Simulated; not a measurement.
Saddle point of C2H6FO (charge -1), singlet ([CH₃F ([CH3][F]) + CH₃O ([CH3][O])]⁻ → [C₂H₆O ([CH3][O][CH3]) + F]⁻; bonds formed: C2–O3; bonds broken: F1–C2), PBE0-D4/def2-TZVPD structure:

F1  (0.742, 2.714, -0.454)
C2  (0.119, 1.077, -0.519)
O3  (-0.588, -0.729, -0.625)
C4  (-0.233, -1.378, 0.507)
H5  (-0.471, 1.219, 0.372)
H6  (1.105, 0.651, -0.443)
H7  (-0.326, 1.229, -1.486)
H8  (-0.598, -2.428, 0.533)
H9  (-0.624, -0.908, 1.447)
H10  (0.874, -1.447, 0.668)
(Å)

Energies are electronic, without zero-point energy. Barriers and step energies count from the start structure reached by relaxing down the imaginary mode; all methods use the PBE0-D4 structures, on which another method's saddle can fall below an end. Basis: def2-TZVPPD, with def2-QZVPPD for the basis limit; cores frozen in the correlated methods. B3LYP uses VWN-RPA correlation. Extrapolation: Hartree–Fock as exp(−7.88 √X), correlation as X^−2.97.

```json
{"method": "SPW92", "barrier (kJ/mol)": "17.7", "step energy (kJ/mol)": "-88.5"}
{"method": "PBE-D4", "barrier (kJ/mol)": "20.2", "step energy (kJ/mol)": "-79.1"}
{"method": "BLYP-D4", "barrier (kJ/mol)": "17.3", "step energy (kJ/mol)": "-77.9"}
{"method": "r2SCAN-D4", "barrier (kJ/mol)": "27.1", "step energy (kJ/mol)": "-76.0"}
{"method": "B97M-V", "barrier (kJ/mol)": "39.0", "step energy (kJ/mol)": "-71.4"}
{"method": "PBE0-D4", "barrier (kJ/mol)": "38.9", "step energy (kJ/mol)": "-82.4"}
{"method": "B3LYP-D4", "barrier (kJ/mol)": "32.9", "step energy (kJ/mol)": "-81.4"}
{"method": "r2SCAN0-D4", "barrier (kJ/mol)": "42.4", "step energy (kJ/mol)": "-79.8"}
{"method": "BHLYP-D4", "barrier (kJ/mol)": "?", "step energy (kJ/mol)": "-84.1"}
{"method": "CAM-B3LYP-D4", "barrier (kJ/mol)": "39.4", "step energy (kJ/mol)": "-88.9"}
{"method": "wB97X-V", "barrier (kJ/mol)": "43.1", "step energy (kJ/mol)": "-87.6"}
{"method": "wB97M-V", "barrier (kJ/mol)": "40.4", "step energy (kJ/mol)": "-84.3"}
{"method": "B2PLYP", "barrier (kJ/mol)": "34.4", "step energy (kJ/mol)": "-83.3"}
{"method": "PBE-QIDH", "barrier (kJ/mol)": "?", "step energy (kJ/mol)": "-86.2"}
{"method": "RPA on PBE", "barrier (kJ/mol)": "33.1", "step energy (kJ/mol)": "-83.9"}
{"method": "HF", "barrier (kJ/mol)": "79.7", "step energy (kJ/mol)": "-74.0"}
{"method": "MP2", "barrier (kJ/mol)": "?", "step energy (kJ/mol)": "-89.7"}
{"method": "CCSD", "barrier (kJ/mol)": "51.5", "step energy (kJ/mol)": "-84.8"}
{"method": "CCSD(T)", "barrier (kJ/mol)": "41.1", "step energy (kJ/mol)": "-85.2"}
```

Q: Fill in the withheld barriers. (To be estimated.)

A: The calculation gives: PBE-QIDH 45.4; MP2 40.0; BHLYP-D4 51.3 kJ/mol. Each is the energy of the saddle less that of the start structure, by the same method.

For comparison, the barrier by CCSD(T) at an estimated basis limit (MP2 extrapolated from triple and quadruple zeta, plus CCSD(T) − MP2 in triple zeta) is 41.5 kJ/mol.

The T1 diagnostic stays at or below 0.019.

Labels in which every atom is bracketed show which atoms are joined, not bond orders.

For scale, one of the runs: CCSD(T)/def2-TZVPPD, 256 basis functions, launched by `dft run in.yaml --threads 4 --pin off --events-out ev --progress --plain --max-ram 9574MiB`. Time: 2.1 min of wall clock on 4 CPU threads of a Oxide Virtual Turin-like; the host was shared. Peak host memory: 6.2 GiB.
